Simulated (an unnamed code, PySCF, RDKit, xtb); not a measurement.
**Solving C2H2F4, step by step**

Task: start from the formula C2H2F4, draw up candidate structures, narrow them down in stages, and characterise the one that lies lowest at 298.15 K.

The funnel: GFN2-xTB relaxations, single points with a density functional, relaxations at r2SCAN-D4/def2-SVP, harmonic vibrations, and a last energy at a higher level. All values are calculated.

4 further runs of the same task are left out: 4 set aside as unsound or not needed.

**1. Candidates**

A program enumerates the bonding patterns with one Lewis structure each (two rings at most, one unusual centre or charged pair), with their diastereomers. O–O, O–halogen and N–halogen bonds and N–N–N chains are not drawn. That gives 2 candidates.

| label | SMILES | spin |
| --- | --- | --- |
| c241 | FC(F)C(F)F | singlet |
| c958 | FCC(F)(F)F | singlet |

Candidates are built by distance geometry, with a force field where one applies, in up to four conformers (letters a to d). 9 starts with atoms placed at random are added, to find patterns that the rules miss.

Q: Predict the outcome of this search (final energies at CCSD(T)/def2-SVP + MP2/def2-TZVPP - MP2/def2-SVP).

| quantity | value |
| --- | --- |
| lowest structure found | FCC(F)(F)F, singlet, Cs |
| next finalist | FC(F)C(F)F, singlet, 6.4 kcal/mol higher in G |
| share at equilibrium, among the finalists | 100.0 % |
| harmonic wavenumbers, lowest and highest (r2SCAN-D4/def2-SVP) | 108 and 3132 cm⁻¹ |
| rotational constants, same geometry | 0.178, 0.09359, 0.09231 cm⁻¹ |
| dipole moment (PBE0/def2-TZVPD) | 2.02 D |
| HOMO energy (PBE0/def2-TZVPD) | -10.58 eV |
| LUMO energy (PBE0/def2-TZVPD) | 0.24 eV |
| HOMO–LUMO gap (PBE0/def2-TZVPD) | 10.82 eV |
| lowest excitation (TD-CAM-B3LYP/def2-SVPD) | 9.83 eV (f = 0.007) |
| strongest of the states computed, same level | 11.68 eV (f = 0.069) |
| lowest triplet excitation, same level, Tamm-Dancoff | 9.36 eV |
| vertical ionisation energy | 13.09 eV |
| vertical electron affinity | -1.16 eV (unbound: the value depends on the basis) |
| vertical triplet less singlet | +9.05 eV |

`FCC(F)(F)F` comes out lowest. The margin of 6.4 kcal/mol over the next finalist is beyond the usual error of the last level; it says nothing of structures that weren't ranked. GFN2-xTB, HF/STO-3G, r2SCAN-D4/def2-SVP, r2SCAN-D4/def2-SVP, relaxed, HF/def2-SVP and MP2/def2-SVP already put its bonding pattern lowest among the structures in one piece. A measured dipole moment is 2.058 D (NIST CCCBDB Release 22 (SRD 101), experimental dipoles). The calculated dipole moment of 2.02 D is off by -0.03 D. Lowest found is not proven lowest: the search is finite, and each finalist counts with one conformer. Patterns outside the rules of the enumeration were met only by chance. The lowest isomer need not be the one that is made and kept in a bottle, which depends on barriers.
